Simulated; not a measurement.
C3H2O2, 7 atoms. Charge 0, multiplicity 1. The bonds changed during the relaxation, so this is another structure than the one it started from. All runs use 2 threads of an Arm Neoverse V1 on a shared host. Correlated methods freeze the cores.

Q: Give the basis size and wall time and peak host memory of each of these runs. RKS B3LYP-D4/def2-TZVPP energy and forces; RKS B97M-V/def2-TZVPP energy; RKS ωB97M-V/def2-QZVPP energy; RKS ωB97M-V/def2-SVP energy; RHF-MP2/def2-QZVPP energy; RKS PBE0-D4/def2-TZVPP energy; direct RPA on PBE orbitals/def2-TZVPP energy; RKS PBE0-D4/def2-TZVP relaxation (8 steps); RHF-CCSD(T)/def2-TZVPP energy; RHF-CCSD(T)/def2-SVP energy; RKS PBE0-D4/def2-TZVP frequencies; RKS PBE0-D4/def2-SVP energy. (Best estimate.)

A: the program gave: Other jobs shared the machine, so times are rough.

```csv
level,job,functions,wall time,peak host memory (GiB)
RKS PBE0-D4/def2-SVP,energy,80,0.9 s,0.38
RKS PBE0-D4/def2-TZVPP,energy,183,2.4 s,0.34
RHF-CCSD(T)/def2-SVP,energy,80,3.2 s,0.38
RKS B3LYP-D4/def2-TZVPP,energy and forces,183,3.2 s,0.38
RKS ωB97M-V/def2-SVP,energy,80,3.7 s,0.38
direct RPA on PBE orbitals/def2-TZVPP,energy,183,5.5 s,0.38
RKS B97M-V/def2-TZVPP,energy,183,7.5 s,0.23
RKS ωB97M-V/def2-QZVPP,energy,345,16 s,1.1
RHF-MP2/def2-QZVPP,energy,345,19 s,1.3
RKS PBE0-D4/def2-TZVP,relaxation (8 steps),167,25 s,0.31
RHF-CCSD(T)/def2-TZVPP,energy,183,68 s,2
RKS PBE0-D4/def2-TZVP,frequencies,167,85 s,0.38
```

B3LYP here is the variant with VWN-RPA as its local correlation; programs differ in this.
